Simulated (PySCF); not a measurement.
# Substituent chemical shifts

Parent skeleton `[cH:1]1[cH:2][cH:3][n:4][cH:5][cH:6]1`; one hydrogen on atom 2 is replaced by X. Hydrogens on one atom are averaged.

[PySCF: GFN2-xTB geometry; σ from GIAO-PBE0/pcSseg-1; relativity neglected; isolated molecule; a single conformation; one averaged value for each set of equivalent atoms]

δ = σ(ref) − σ, references computed at the same level: ¹³C (186.93 ppm) and ¹H (31.72 ppm) against TMS; ¹⁵N (267.73 ppm) vs NH3.

Parent (X = H): C1 141.4, C2 128.5, C3 156.1, N4 361.9, C5 156.1, C6 128.5, H(C1) 7.93, H(C3) 9.00, H(C5) 9.00 ppm. Effects are Δδ = δ(X) − δ(H), positive for deshielding.

Known members:
```csv
X,C1,C2,C3,N4,C5,C6,H(C1),H(C3),H(C5)
CHO,+0.2,+6.7,+4.8,-2.3,+4.6,+0.4,+0.77,+0.21,+0.17
SOCH3,-5.2,+27.4,-5.6,-2.3,+0.5,+1.4,+0.65,-0.33,+0.01
CH2CF3,+3.0,+3.1,+1.5,+0.9,-0.4,-0.2,+0.03,-0.02,+0.02
propynyl,+4.5,-3.7,+3.4,-2.6,-2.6,-0.9,+0.01,+0.00,-0.18
CH2OCH3,-1.7,+11.6,-4.1,-3.1,-1.9,-0.1,+0.24,-0.26,-0.15
```

Four more derivatives gave (Δδ, ppm):
```tsv
compound	C1	C2	C3	N4	C5	C6	H(C1)	H(C3)	H(C5)
1	+5.8	-14.3	+4.5	-0.3	+2.1	-0.3	+0.26	+0.24	+0.13
2	+5.4	-5.6	+4.5	-2.2	-1.3	-0.9	+0.16	+0.15	-0.08
3	+0.3	+9.3	-0.1	+0.3	-3.1	-0.4	-0.21	-0.14	-0.20
4	-1.2	+18.7	-1.5	+3.8	-2.0	+0.4	-0.22	-0.15	-0.10
```

Task: Their substituents are CH2NH2, CH3, CN, ethynyl. Which is which?

Result: 1: X = CN (N#Cc1cccnc1); 2: X = ethynyl (C#Cc1cccnc1); 3: X = CH3 (Cc1cccnc1); 4: X = CH2NH2 (NCc1cccnc1).

Experimental scales use liquid or dissolved standards, which lie at an offset from isolated NH3 (liquid NH3: subtract about 20 ppm). Unscaled 15N shifts of sp2 nitrogen come out 20 to 40 ppm too high even then.

Cost: 10 timed runs behind this (PBE0/pcSseg-1 NMR shielding; inputs of 11 to 18 atoms) took 8 to 33 s of wall time each (median 20 s), on one thread (processor not recorded).
